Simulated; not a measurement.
Species: sum formula AlNO₂H₄, net charge 0, singlet state. 
Geometry from a B3LYP-D3(BJ)/def2-TZVP optimisation:
SMILES: [NH2][Al]([OH])[OH]
```xyz
8

N     -1.7044    -0.3305     0.1265
Al     0.0216     0.0045    -0.0016
O      1.0682    -1.3204    -0.1589
O      0.6797     1.5706     0.0246
H     -2.0946    -1.2592     0.1110
H     -2.4330     0.3568     0.2238
H      2.0179    -1.2242    -0.2340
H      0.1765     2.3799     0.1092
```
Charge 0, spin multiplicity 1.


Property: enthalpy of formation at 298 K (from the atomisation energy, B3LYP-D3(BJ)/def2-TZVP harmonic zero-point and thermal terms from the program, and the atoms' enthalpies of formation in the G2/97 table; no spin-orbit terms, and no core term in the frozen-core levels), in kJ/mol. Valence correlation only, unless marked. Open shells are spin-unrestricted. No spin-orbit coupling. Non-relativistic. The coupled-cluster limit lacks core correlation, which all-electron functionals hold. CBS marks a two-point X^-3 extrapolation of the correlation energy; Hartree-Fock from the larger set.

```tsv
level	program	enthalpy of formation at 298 K (kJ/mol)
r2SCAN-D4/def2-TZVPD	unnamed code + dftd4	-721.0
B3LYP-D4/def2-TZVPD	unnamed code + dftd4	-719.2
PBE0/6-31G*	unnamed code	-559.6
CAM-B3LYP-D3(BJ)/def2-TZVPD	unnamed code + dftd3	-743.3
MP2/CBS(aug-cc-pV(T+d)Z,aug-cc-pV(Q+d)Z)	unnamed code	-846.7
SCS-MP2/aug-cc-pV(Q+d)Z	unnamed code	-804.3
```

Question: Predict the CCSD(T)/CBS(aug-cc-pV(T+d)Z,aug-cc-pV(Q+d)Z) result.

Answer: -757.0 kJ/mol, so SCS-MP2/aug-cc-pV(Q+d)Z differs from it by -47.3 kJ/mol.
